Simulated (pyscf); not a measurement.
# Four-centre exchange: HO–PH₂ (SMILES OP) + H₂O (SMILES O) → HO–PH₂ (SMILES OP) + H₂O (SMILES O)

Gas phase, singlet surface, charge 0. Bonds broken: O2–H7, H5–O6. Bonds formed: O2–H5, O6–H7. Single points on ωB97X-D3(BJ)/def2-SVP structures (PySCF, gas phase). MP2 and CC: frozen core, UHF for open shells. ΔMP2 is the change of the MP2 total energy from the triple- to the quadruple-zeta basis.

Transition state (Å):

```xyz
8

P      0.1847     0.8809    -0.9946
O     -0.2374    -0.4492    -0.1286
H     -0.1675     1.9505    -0.0951
H     -1.0164     1.0849    -1.7528
H      0.3334    -1.0470     0.9546
O     -0.2763    -1.2409     1.8950
H     -0.8380    -0.6897     1.0744
H     -0.5622    -2.1657     1.8556
```

One imaginary mode, 1893i cm⁻¹; descent along it reached the two sides named, in the forms told below.

```json
[
 {"bond": "O2–H7", "change": "breaks", "reactant side (Å)": "0.976", "saddle": "1.366", "product side": "3.0"},
 {"bond": "H5–O6", "change": "breaks", "reactant side (Å)": "0.966", "saddle": "1.137", "product side": "1.825"},
 {"bond": "O2–H5", "change": "forms", "reactant side (Å)": "3.3", "saddle": "1.363", "product side": "0.975"},
 {"bond": "O6–H7", "change": "forms", "reactant side (Å)": "1.796", "saddle": "1.137", "product side": "0.967"}
]
```

Electronic energies relative to the separated reactants (kcal/mol):

| level | barrier | reaction energy | reverse barrier |
|---|---|---|---|
| ωB97X-D3(BJ)/def2-TZVP | 38.7 | 0.0 | 38.7 |
| PBE/def2-TZVP | 30.1 | 0.0 | 30.1 |
| r²SCAN/def2-TZVP | 33.0 | 0.0 | 33.0 |
| B3LYP-D3(BJ)/def2-TZVP | 36.2 | 0.0 | 36.2 |
| PBE0-D3(BJ)/def2-TZVP | 34.6 | 0.0 | 34.6 |
| M06-2X/def2-TZVP | 37.1 | 0.0 | 37.1 |
| ωB97M-D3(BJ)/def2-TZVP | 37.9 | 0.0 | 37.9 |
| HF/def2-TZVP | 57.4 | 0.0 | 57.4 |
| MP2/def2-QZVPP | 38.1 | 0.0 | 38.1 |
| CCSD/def2-TZVPP | 44.0 | 0.0 | 44.0 |
| CCSD(T)/def2-TZVPP | 40.7 | 0.0 | 40.7 |
| CCSD(T)/def2-TZVPP + ΔMP2(QZVPP) | 40.9 | 0.0 | 40.9 |

With CCSD(T)/def2-TZVPP + ΔMP2(QZVPP) energies and thermal terms (ideal gas, 1 atm, RRHO with modes under 100 cm⁻¹ raised to 100, one conformer, R ln 2 for rigid chiral ones), in kcal/mol:

| T (K) | ΔH‡ | ΔG‡ | ΔH | ΔG |
|---|---|---|---|---|
| 298 | 38.7 | 48.4 | 0.0 | 0.0 |
| 600 | 38.5 | 58.5 | 0.0 | 0.0 |
| 900 | 39.0 | 68.3 | 0.0 | 0.0 |
| 1200 | 39.8 | 78.0 | 0.0 | 0.0 |

On the reactant side the descent ends in a complex, 7.4 kcal/mol under the separated species and 46.1 kcal/mol under the saddle at ωB97X-D3(BJ)/def2-TZVP. On the product side the descent ends in a complex (not fully relaxed), 7.5 kcal/mol under the separated species and 46.2 kcal/mol under the saddle at ωB97X-D3(BJ)/def2-TZVP. This is the saddle that the search found; another between the same sides may lie lower. The CCSD(T) − MP2 part came from the unnamed code, without density fitting, on the same reference.
